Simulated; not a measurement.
Born–Oppenheimer molecular dynamics of C$_{3}$H$_{6}$S (10 atoms, charge 0, multiplicity 1). It starts from a relaxed structure.

These are results of RKS PBE0-D4/STO-3G, not measurements.

```json
{
  "ensemble": "NVT, Langevin thermostat",
  "time step": "1 fs",
  "steps asked": "100",
  "set temperature": "500 K",
  "friction": "0.02 /fs",
  "seed": "230490"
}
```

First frame:

```xyz
10
Properties=species:S:1:pos:R:3
C -0.483 0.816 -0.868
C -0.437 -0.487 -0.055
C 0.765 -0.539 0.901
S -1.528 -1.667 -0.189
H -1.328 0.822 -1.567
H -0.576 1.682 -0.195
H 0.450 0.946 -1.437
H 0.739 0.314 1.596
H 0.774 -1.469 1.482
H 1.706 -0.468 0.334
```

**Question.** What does the run give?

**Answer.** The run went to its last step.

```
steps done                                               : 100
time covered                                             : 100 fs
mean temperature over the second half                    : 479 K
spread of the potential energy over the second half      : 9.3 meV per atom
mean potential energy of the second half above the start : 62.6 meV per atom
```

A run of 0.1 ps of so small a system gives no equilibrium averages. Limits of this set-up: minimal basis.

**Question.** What happens to the structure?

**Answer.** The same pairs are bonded in the first frame and the last. Pairs count as bonded within 1.25 times the sum of covalent radii (0.12 Å more for H–H). Another seed would give other details.

**Question.** How do temperature and energy run in time?

**Answer.** 
| time (fs) | T (K) | potential energy less start (eV) |
| --- | --- | --- |
| 0.0 | 450 | 0.000 |
| 5.0 | 207 | 0.366 |
| 10.0 | 411 | 0.186 |
| 15.0 | 310 | 0.327 |
| 20.0 | 394 | 0.285 |
| 25.0 | 339 | 0.380 |
| 30.0 | 361 | 0.409 |
| 35.0 | 489 | 0.448 |
| 40.0 | 449 | 0.538 |
| 45.0 | 493 | 0.492 |
| 50.0 | 423 | 0.621 |
| 55.0 | 504 | 0.517 |
| 60.0 | 655 | 0.516 |
| 65.0 | 625 | 0.578 |
| 70.0 | 450 | 0.587 |
| 75.0 | 680 | 0.454 |
| 80.0 | 439 | 0.751 |
| 85.0 | 394 | 0.734 |
| 90.0 | 359 | 0.837 |
| 95.0 | 409 | 0.579 |
| 100.0 | 324 | 0.594 |

Run time: 7.6 min on 1 thread of Intel(R) Xeon(R) Processor @ 2.50GHz (Skylake/Cascade Lake) (shared host), peak memory 0.089 GiB.
